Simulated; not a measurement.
# CH8OSi: reaction (ligand exchange), part 3 of 4

Aim: the minimum-energy path and barrier of the reaction (ligand exchange). The ends are relaxed first, then joined by a nudged elastic band. Meant to form: Si1–H10, H11–O2; to break: Si1–O2, H11–H10. The start is a guess near the saddle point, from which both ends are pulled out.

RHF/def2-SVP. The steps go on from the part before.

## 7. End point B

It starts where the restrained run ended.

File input.yaml:

```yaml
crystal:
  periodic: [false, false, false]
  atoms:
    - { symbol: Si, position_ang: [0.345108, -0.155994, -0.518733] }
    - { symbol: O, position_ang: [-0.856004, -0.343231, 2.104858] }
    - { symbol: H, position_ang: [-1.332751, -1.018463, 2.568033] }
    - { symbol: H, position_ang: [1.275563, -0.201472, -1.682665] }
    - { symbol: C, position_ang: [-0.552497, 1.49794, -0.513592] }
    - { symbol: H, position_ang: [-1.270503, 1.539766, 0.303856] }
    - { symbol: H, position_ang: [0.157401, 2.32039, -0.394397] }
    - { symbol: H, position_ang: [-1.080859, 1.645425, -1.458535] }
    - { symbol: H, position_ang: [-0.575557, -1.307018, -0.662954] }
    - { symbol: H, position_ang: [1.179823, -0.350403, 0.675565] }
    - { symbol: H, position_ang: [0.081376, -0.576441, 2.171464] }
basis:
  gaussian: { orbitals: def2-SVP }
hamiltonian:
  xc: hf
relax:
  f_tol: 0.03
  max_steps: 50
```

The run is started by

```
dft run input.yaml --threads 1 --pin off --max-ram 2048MiB --backend cpu --events-out ev --progress --plain --runs-dir out
```

The program printed, cut to the lines that bear on the results:

```text
Warning: RAYON_NUM_THREADS=1 ignored (pool sized by the plan → 1); use --threads N
[...]
Functional definition: HF
[...]
917 factors; integrals over basis functions are off by at most 3.9e-4 eV
[...]
mean field -11051.43510328 eV, -406.1327491137 hartree, gradient 1.1e-5 eV, S^2 0.000000; 0 other end points of the search recorded, 0 dependent functions left out
[...]
reference -11051.43510328 eV, -406.1327491137 hartree; 18, 18 occupied and 68, 68 virtual orbitals, 917 factors
[...]
Atom 6 at     0.198191     2.341678    -0.577723 Å, force    -0.011331    -0.011305    -0.002650 eV/Å
Atom 7 at    -1.208791     1.603534    -1.353695 Å, force     0.007931    -0.000326     0.013443 eV/Å
Atom 8 at    -0.491291    -1.294146    -0.606988 Å, force     0.008161     0.008826     0.000842 eV/Å
Atom 9 at     1.436289    -0.281393     0.420427 Å, force    -0.012407     0.002316    -0.008343 eV/Å
Atom 10 at    -0.198419    -0.464516     2.798891 Å, force    -0.021688    -0.008056    -0.006846 eV/Å
Dipole moment:     0.083191    -0.236701     0.143102 e Å
```

Run time: 12 s. Hardware: 1 thread of Intel Xeon 6975P-C (Granite Rapids), shared host; peak memory 0.17 GiB.

The steps of the relaxation:

```
step  energy from step 1 (eV)  largest force component (eV/Å)
   1                   0.0000                          1.3967
   2                  -0.1184                          0.7117
   3                  -0.1459                          0.3056
  4x                  -0.0468                          0.8357
   5                  -0.1593                          0.6357
   6                  -0.1680                          0.2529
   7                  -0.1729                          0.0780
  8x                  -0.1527                          0.6041
   9                  -0.1744                          0.0655
  10                  -0.1758                          0.0062
 11x                  -0.1745                          0.3053
  12                  -0.1763                          0.0217
```

Step 1 is the start. 3 steps were tried and not accepted (4, 8, 11; marked x where the table lists them).

After: Bond lengths: O2–H3 0.945 Å, Si1–H4 1.486 Å, Si1–C5 1.881 Å, C5–H6 1.091 Å, C5–H7 1.093 Å, C5–H8 1.093 Å, Si1–H9 1.486 Å, Si1–H10 1.486 Å, O2–H11 0.946 Å. Angles: H3–O2–H11 105.4°, H4–Si1–C5 110.7°, H4–Si1–H9 107.5°, H4–Si1–H10 107.4°, C5–Si1–H9 111.4°, C5–Si1–H10 111.4°, H9–Si1–H10 108.2°, Si1–C5–H6 109.7°, Si1–C5–H7 110.9°, Si1–C5–H8 110.8°, H6–C5–H7 108.6°, H6–C5–H8 108.7°, H7–C5–H8 108.0°.

## 8. The band

crystal.atoms is end A as relaxed above, and neb.final_atoms is end B, turned to lie on A. With 5 inner images the band has 7 in all. The start path is listed, through a guess of the saddle.

File input.yaml:

```yaml
crystal:
  periodic: [false, false, false]
  atoms:
    - { symbol: Si, position_ang: [-0.149068, 0.336291, -0.372845] }
    - { symbol: O, position_ang: [-0.065023, -0.138774, 1.214025] }
    - { symbol: H, position_ang: [-0.839236, -0.443914, 1.659405] }
    - { symbol: H, position_ang: [1.245065, 0.545745, -0.810776] }
    - { symbol: C, position_ang: [-1.147928, 1.913435, -0.575157] }
    - { symbol: H, position_ang: [-2.184664, 1.77364, -0.257618] }
    - { symbol: H, position_ang: [-0.720157, 2.725623, 0.017299] }
    - { symbol: H, position_ang: [-1.161794, 2.228289, -1.622219] }
    - { symbol: H, position_ang: [-0.766138, -0.738237, -1.192297] }
    - { symbol: H, position_ang: [1.724878, -2.895731, 2.395503] }
    - { symbol: H, position_ang: [1.435166, -2.255867, 2.13758] }
basis:
  gaussian: { orbitals: def2-SVP }
hamiltonian:
  xc: hf
neb:
  order_check: false
  images: 5
  f_tol: 0.05
  max_iterations: 60
  final_atoms:
    - { symbol: Si, position_ang: [0.51422117, 0.16189409, -0.69312935] }
    - { symbol: O, position_ang: [-1.09994793, -0.93200588, 2.16695081] }
    - { symbol: H, position_ang: [-1.31266877, -1.73722585, 1.71947808] }
    - { symbol: H, position_ang: [1.30991348, 0.46498708, -1.91100113] }
    - { symbol: C, position_ang: [-0.57788974, 1.62292792, -0.23211345] }
    - { symbol: H, position_ang: [-1.16369481, 1.37963875, 0.65569896] }
    - { symbol: H, position_ang: [0.02610973, 2.50859628, -0.02024408] }
    - { symbol: H, position_ang: [-1.26302711, 1.86824214, -1.0472106] }
    - { symbol: H, position_ang: [-0.29401454, -1.05155633, -0.97851953] }
    - { symbol: H, position_ang: [1.47359683, -0.16397661, 0.39427586] }
    - { symbol: H, position_ang: [-0.2414973, -1.0710216, 2.53871444] }
  initial_path:
    images:
      - { positions_ang: [[-0.149068, 0.336291, -0.372845], [-0.065023, -0.138774, 1.214025], [-0.839236, -0.443914, 1.659405], [1.245065, 0.545745, -0.810776], [-1.147928, 1.913435, -0.575157], [-2.184664, 1.77364, -0.257618], [-0.720157, 2.725623, 0.017299], [-1.161794, 2.228289, -1.622219], [-0.766138, -0.738237, -1.192297], [1.724878, -2.895731, 2.395503], [1.435166, -2.255867, 2.13758]] }
      - { positions_ang: [[-0.09999625, 0.23140977, -0.25690246], [-0.02905726, -0.13560611, 1.47564027], [-0.84463782, -0.44514043, 1.88397146], [1.28464201, 0.38948657, -0.72009751], [-1.07024963, 1.80135731, -0.55457974], [-2.11291522, 1.62503901, -0.42302982], [-0.77639583, 2.58426801, 0.12062731], [-0.91765118, 2.1613766, -1.54955406], [-0.7392142, -0.87208215, -0.98959307], [1.46520854, -2.39639502, 1.73196019], [1.21136784, -1.89321357, 1.87445743]] }
      - { positions_ang: [[-0.05092451, 0.12652853, -0.14095992], [0.00690847, -0.13243821, 1.73725554], [-0.85003963, -0.44636686, 2.10853792], [1.32421902, 0.23322814, -0.62941902], [-0.99257126, 1.68927963, -0.53400249], [-2.04116644, 1.47643802, -0.58844164], [-0.83263465, 2.44291303, 0.22395562], [-0.67350837, 2.09446419, -1.47688911], [-0.7122904, -1.0059273, -0.78688915], [1.20553907, -1.89705903, 1.06841739], [0.98756969, -1.53056013, 1.61133486]] }
      - { positions_ang: [[-0.00185276, 0.0216473, -0.02501738], [0.04287421, -0.12927032, 1.9988708], [-0.85544145, -0.44759328, 2.33310439], [1.36379603, 0.0769697, -0.53874053], [-0.91489289, 1.57720194, -0.51342523], [-1.96941766, 1.32783703, -0.75385346], [-0.88887348, 2.30155804, 0.32728393], [-0.42936555, 2.02755179, -1.40422417], [-0.6853666, -1.13977245, -0.58418522], [0.94586961, -1.39772305, 0.40487458], [0.76377153, -1.1679067, 1.34821229]] }
      - { positions_ang: [[0.17017188, 0.06839623, -0.24772137], [-0.3380665, -0.39684884, 2.05489747], [-1.00785055, -0.8774708, 2.12856228], [1.34583518, 0.20630883, -0.99616073], [-0.8025585, 1.59244393, -0.41965464], [-1.70084337, 1.34510427, -0.28400265], [-0.58387908, 2.37057079, 0.21144126], [-0.70725274, 1.97444857, -1.28521965], [-0.55491591, -1.11036708, -0.71562999], [1.12177868, -0.98647424, 0.40134167], [0.42868192, -1.13561166, 1.74504634]] }
      - { positions_ang: [[0.34219653, 0.11514516, -0.47042536], [-0.71900721, -0.66442736, 2.11092414], [-1.16025966, -1.30734833, 1.92402018], [1.32787433, 0.33564796, -1.45358093], [-0.69022412, 1.60768593, -0.32588405], [-1.43226909, 1.36237151, 0.18584815], [-0.27888468, 2.43958353, 0.09559859], [-0.98513993, 1.92134536, -1.16621512], [-0.42446523, -1.08096171, -0.84707476], [1.29768775, -0.57522542, 0.39780877], [0.09359231, -1.10331663, 2.14188039]] }
      - { positions_ang: [[0.51422117, 0.16189409, -0.69312935], [-1.09994793, -0.93200588, 2.16695081], [-1.31266877, -1.73722585, 1.71947808], [1.30991348, 0.46498708, -1.91100113], [-0.57788974, 1.62292792, -0.23211345], [-1.16369481, 1.37963875, 0.65569896], [0.02610973, 2.50859628, -0.02024408], [-1.26302711, 1.86824214, -1.0472106], [-0.29401454, -1.05155633, -0.97851953], [1.47359683, -0.16397661, 0.39427586], [-0.2414973, -1.0710216, 2.53871444]] }
```

The run is started by

```
dft run input.yaml --threads 1 --pin off --max-ram 2048MiB --backend cpu --events-out ev --progress --plain --runs-dir out
```

The program printed, cut to the lines that bear on the results:

```text
Warning: RAYON_NUM_THREADS=1 ignored (pool sized by the plan → 1); use --threads N
[...]
[... 1 set-up line as earlier in the session ...]
[...]
909 factors; integrals over basis functions are off by at most 4.9e-4 eV
[...]
mean field -11052.02924465 eV, -406.1545834064 hartree, gradient 1.5e-5 eV, S^2 0.000000; 0 other end points of the search recorded, 0 dependent functions left out
[...]
reference -11052.02924465 eV, -406.1545834064 hartree; 18, 18 occupied and 68, 68 virtual orbitals, 909 factors
[...]
reference -11051.90052957 eV, -406.1498532144 hartree; 18, 18 occupied and 68, 68 virtual orbitals, 909 factors
[...]
909 factors; integrals over basis functions are off by at most 5.2e-4 eV
mean field -11051.41451098 eV, -406.1319923608 hartree, gradient 2.6e-5 eV, S^2 0.000000; 0 other end points of the search recorded, 0 dependent functions left out
[...]
reference -11051.41451098 eV, -406.1319923608 hartree; 18, 18 occupied and 68, 68 virtual orbitals, 909 factors
[...]
909 factors; integrals over basis functions are off by at most 8.9e-4 eV
[...]
```

## 9. The log goes on: band between the two ends

The log, continued, cut to the lines that bear on the results:

```text
mean field -11049.18714239 eV, -406.0501380747 hartree, gradient 1.4e-5 eV, S^2 0.000000; 0 other end points of the search recorded, 0 dependent functions left out
[...]
reference -11049.18714239 eV, -406.0501380747 hartree; 18, 18 occupied and 68, 68 virtual orbitals, 909 factors
[...]
NEB iter   2: max|band force component| = 2.582e0 eV/Å  barrier→ = 2.8421 eV  barrier← = 2.4242 eV  Δτ_max = 0.2000 Å  (153 SCF iters)
[...]
Atom 8 at    -0.475739    -1.042924    -1.045317 Å, force    -0.001114    -0.000358     0.001322 eV/Å
Atom 9 at     1.064054    -1.530155     0.560672 Å, force    -0.006587     0.004452     0.003829 eV/Å
Atom 10 at     0.482118    -1.138425     1.470620 Å, force     0.016939    -0.011462    -0.005840 eV/Å
Dipole moment:    -0.465290     0.099091     0.353405 e Å
this run last wrote the band of iteration 31 to <dir>; this run last wrote the band within `neb.f_tol` of iteration 26 to <dir>
```

It took 2.1 min on 1 thread of Intel Xeon 6975P-C (Granite Rapids), shared host; peak memory 0.16 GiB.

## 10. What the band shows

The 5 inner images lie between the fixed ends 0 and 6. Energy is taken from image 0, and the path length is the program's own coordinate along the band.

```
image  path (Å)  energy (eV)  Si1–H10 (Å)  H11–O2 (Å)  Si1–O2 (Å)  H11–H10 (Å)  band force (eV/Å)
    0     0.000       0.0000         4.65        2.75        1.66         0.75                  -
    1     1.035       0.0058         4.15        2.74        1.66         0.75              0.002
    2     2.071       0.0439         3.40        2.53        1.66         0.75              0.004
    3     3.107       0.4952         2.55        1.94        1.67         0.75              0.024
   4*     4.143       2.9880         1.85        1.10        1.86         1.15              0.020
    5     6.272       0.5875         1.48        0.95        3.41         2.00              0.044
    6     8.403       0.4179         1.49        0.95        3.46         2.89                  -
```

The star marks the climbing image.

image, energy (eV) and a bar:
```
        0      0.000 
        1      0.006 
        2      0.044 
        3      0.495 #####
        4      2.988 ##############################
        5      0.587 ######
        6      0.418 ####
```

The top of the band by iteration:

```
iteration  highest image above image 0 (eV)  largest band force (eV/Å)
        1                            5.0399                     11.892
        4                            2.6854                      1.191
        7                            1.6289                      1.012
       10                            2.1919                      2.414
       13                            3.1940                      1.115
       16                            3.1023                      0.409
       19                            3.0490                      0.185
       22                            3.0119                      0.129
       25                            2.9959                      0.087
       28                            2.9884                      0.067
       31                            2.9880                      0.044
```

Positions of all images (Å):

```xyz
11
image=0 dE=0.0000
Si   -0.149    0.336   -0.373
O    -0.065   -0.139    1.214
H    -0.839   -0.444    1.659
H     1.245    0.546   -0.811
C    -1.148    1.913   -0.575
H    -2.185    1.774   -0.258
H    -0.720    2.726    0.017
H    -1.162    2.228   -1.622
H    -0.766   -0.738   -1.192
H     1.725   -2.896    2.396
H     1.435   -2.256    2.138
11
image=1 dE=0.0058
Si   -0.176    0.292   -0.164
O    -0.241   -0.023    1.463
H    -1.048   -0.303    1.864
H     1.256    0.423   -0.496
C    -1.099    1.865   -0.610
H    -2.164    1.784   -0.377
H    -0.698    2.721   -0.063
H    -1.007    2.072   -1.679
H    -0.758   -0.846   -0.921
H     1.856   -2.779    1.758
H     1.449   -2.155    1.818
11
image=2 dE=0.0439
Si   -0.077    0.259   -0.012
O    -0.224    0.050    1.627
H    -1.062   -0.158    2.007
H     1.361    0.464   -0.276
C    -1.082    1.737   -0.576
H    -2.146    1.583   -0.375
H    -0.765    2.638   -0.045
H    -0.966    1.912   -1.648
H    -0.537   -0.954   -0.734
H     1.610   -2.479    1.086
H     1.258   -2.001    1.539
11
image=3 dE=0.4952
Si    0.019    0.113   -0.040
O    -0.169   -0.011    1.617
H    -1.023   -0.075    2.013
H     1.444    0.339   -0.371
C    -1.004    1.594   -0.480
H    -2.040    1.392   -0.198
H    -0.644    2.435    0.115
H    -0.964    1.848   -1.537
H    -0.458   -1.072   -0.801
H     1.285   -1.914    0.850
H     0.925   -1.598    1.425
11
image=4 dE=2.9880
Si    0.192   -0.065   -0.159
O    -0.108   -0.234    1.673
H    -0.966   -0.242    2.084
H     1.523    0.421   -0.568
C    -0.915    1.479   -0.316
H    -1.959    1.281   -0.050
H    -0.560    2.308    0.301
H    -0.907    1.814   -1.358
H    -0.476   -1.043   -1.045
H     1.064   -1.530    0.561
H     0.482   -1.138    1.471
11
image=5 dE=0.5875
Si    0.442    0.007   -0.744
O    -0.508   -0.439    2.502
H    -1.352   -0.793    2.268
H     1.572    0.545   -1.534
C    -0.732    1.407   -0.271
H    -1.674    1.030    0.130
H    -0.300    2.082    0.468
H    -0.960    1.984   -1.172
H    -0.303   -0.999   -1.542
H     1.063   -0.747    0.370
H     0.124   -1.025    2.116
11
image=6 dE=0.4179
Si    0.514    0.162   -0.693
O    -1.100   -0.932    2.167
H    -1.313   -1.737    1.719
H     1.310    0.465   -1.911
C    -0.578    1.623   -0.232
H    -1.164    1.380    0.656
H     0.026    2.509   -0.020
H    -1.263    1.868   -1.047
H    -0.294   -1.052   -0.979
H     1.474   -0.164    0.394
H    -0.241   -1.071    2.539
```

## 11. Vibrations at the top

The geometry is the highest inner image of the first converged band.

File input.yaml:

```yaml
crystal:
  periodic: [false, false, false]
  atoms:
    - { symbol: Si, position_ang: [0.191571, -0.065035, -0.15891] }
    - { symbol: O, position_ang: [-0.108107, -0.234418, 1.672561] }
    - { symbol: H, position_ang: [-0.965619, -0.242351, 2.084153] }
    - { symbol: H, position_ang: [1.52315, 0.421269, -0.567963] }
    - { symbol: C, position_ang: [-0.914902, 1.478756, -0.316178] }
    - { symbol: H, position_ang: [-1.958628, 1.281493, -0.050475] }
    - { symbol: H, position_ang: [-0.559977, 2.308358, 0.301291] }
    - { symbol: H, position_ang: [-0.906821, 1.813932, -1.357554] }
    - { symbol: H, position_ang: [-0.475739, -1.042924, -1.045317] }
    - { symbol: H, position_ang: [1.064054, -1.530155, 0.560672] }
    - { symbol: H, position_ang: [0.482118, -1.138425, 1.47062] }
basis:
  gaussian: { orbitals: def2-SVP }
hamiltonian:
  xc: hf
phonons: {}
```

The run is started by

```
dft run input.yaml --threads 1 --pin off --max-ram 2048MiB --backend cpu --events-out ev --progress --plain --runs-dir out
```

The program printed, cut to the lines that bear on the results:

```text
Warning: RAYON_NUM_THREADS=1 ignored (pool sized by the plan → 1); use --threads N
[...]
[... 1 set-up line as earlier in the session ...]
[...]
917 factors; integrals over basis functions are off by at most 4.2e-4 eV
[...]
mean field -11049.04120542 eV, -406.0447749902 hartree, gradient 1.4e-5 eV, S^2 0.000000; 0 other end points of the search recorded, 0 dependent functions left out
[...]
reference -11049.04120542 eV, -406.0447749902 hartree; 18, 18 occupied and 68, 68 virtual orbitals, 917 factors
[...]
917 factors; integrals over basis functions are off by at most 4.2e-4 eV
[...]
WARN: phonons: modes at or below zero, which the zero-point energy, F, S and C_V leave out: 1, the lowest at -1617.04 cm⁻¹. A minimum has none, and a first-order saddle one
[...]
Atom 8 at    -0.475739    -1.042924    -1.045317 Å, force    -0.001115    -0.000365     0.001318 eV/Å
Atom 9 at     1.064054    -1.530155     0.560672 Å, force    -0.006591     0.004454     0.003822 eV/Å
Atom 10 at     0.482118    -1.138425     1.470620 Å, force     0.016943    -0.011467    -0.005824 eV/Å
Dipole moment:    -0.465289     0.099090     0.353406 e Å
Vibrations: -1617.04 201.26 265.32 291.76 391.15 519.50 557.27 673.74 737.16 786.13 846.28 945.08 964.73 1088.94 1154.80 1394.45 1418.34 1559.83 1561.70 1698.38 2240.48 2325.94 2351.75 3151.83 3233.19 3247.58 4101.74 cm⁻¹, zero-point energy 2.337617 eV
```

It took 46 s on 1 thread of Intel Xeon 6975P-C (Granite Rapids), shared host; peak memory 0.16 GiB.

Of 27 modes, 1 is imaginary by more than 30 cm⁻¹ (1617i cm⁻¹).

(Continued in part 4 of 4.)
